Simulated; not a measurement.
Input file:

```yaml
crystal:
  periodic: [false, false, false]
  atoms:
    - {symbol: B, position_ang: [0.000000, 0.000000, 1.266000]}
    - {symbol: N, position_ang: [0.000000, 0.000000, -0.048200]}
    - {symbol: N, position_ang: [0.000000, 0.000000, -1.217800]}
basis:
  gaussian: {orbitals: cc-pVDZ}
total_charge: 1
magnetization: {spin_polarized: false, initial_magnetization: 4}
correlation: {method: bccd_t, electrons: outside_noble_gas}
```

```sh
$ dft run in.yaml --threads 1 --pin off --events-out ev --progress --plain --max-ram 2393MiB
```

The program prints:

```
409 factors; integrals over basis functions are off by at most 1.0e-3 eV
mean field evaluation 1: about -3615.1280 eV, gradient 3.1e1 eV
mean field evaluation 2: about -3615.3380 eV, gradient 3.0e1 eV
mean field evaluation 4: about -3618.9302 eV, gradient 3.3e0 eV
mean field evaluation 8: about -3619.0935 eV, gradient 1.2e0 eV
mean field evaluation 16: about -3619.1176 eV, gradient 1.3e-6 eV
mean field evaluation 32: about -3618.9391 eV, gradient 7.0e-2 eV
mean field evaluation 64: about -3618.9460 eV, gradient 7.6e-3 eV
mean field evaluation 96: about -3612.8494 eV, gradient 3.8e0 eV
mean field evaluation 128: about -3612.6590 eV, gradient 1.6e0 eV
mean field evaluation 160: about -3618.9450 eV, gradient 1.9e-1 eV
mean field evaluation 192: about -3615.4590 eV, gradient 6.3e-2 eV
mean field evaluation 224: about -3614.1156 eV, gradient 2.8e-3 eV
mean field evaluation 256: about -3613.0333 eV, gradient 4.0e0 eV
mean field evaluation 288: about -3612.5893 eV, gradient 2.9e0 eV
mean field -3619.11760103 eV, -133.0001187118 hartree, gradient 2.3e-6 eV, S^2 6.000000; 4 other end points of the search recorded, 0 dependent functions left out
mean field evaluation 320: about -3619.3938 eV, gradient 9.1e-2 eV
determinant -3619.11760103 eV, -133.0001187118 hartree, with singles and doubles -3627.75561712 eV, -133.3175599480 hartree
determinant -3618.94602168 eV, -132.9938132869 hartree, with singles and doubles -3627.08115953 eV, -133.2927740888 hartree
3 core orbitals not correlated: weight in the atoms' cores, before any rotation towards them, 1.000 or more for the frozen orbitals, at most 0.000 for the correlated occupied ones
reference -3619.11760103 eV, -133.0001187118 hartree; 8, 4 occupied and 31, 35 virtual orbitals, 409 factors
second order -7.76930613 eV of doubles, -0.33914820 eV of singles
cycle   1  -8.61220114 eV  change    2.6e-2 eV  update   2.8e-2
cycle   2  -8.63211317 eV  change   -2.0e-2 eV  update   9.2e-3
cycle   3  -8.63057957 eV  change    1.5e-3 eV  update   3.7e-3
cycle   4  -8.62685653 eV  change    3.7e-3 eV  update   1.9e-3
cycle   5  -8.62740071 eV  change   -5.4e-4 eV  update   8.9e-4
cycle   6  -8.62779478 eV  change   -3.9e-4 eV  update   2.8e-4
cycle   7  -8.62771249 eV  change    8.2e-5 eV  update   1.3e-4
cycle   8  -8.62780955 eV  change   -9.7e-5 eV  update   5.5e-5
cycle   9  -8.62782839 eV  change   -1.9e-5 eV  update   2.5e-5
cycle  10  -8.62783452 eV  change   -6.1e-6 eV  update   8.2e-6
perturbative correction -0.33171550 eV, -0.0121903199 hartree
Total energy: -3628.07715106 eV, -133.3293761023 hartree
```

For the same geometry and basis UCCSDT(Q) lies 70.6 meV lower.

Ran on 1 thread of AMD EPYC, shared host: 8 s wall, 0.17 GiB peak host memory.
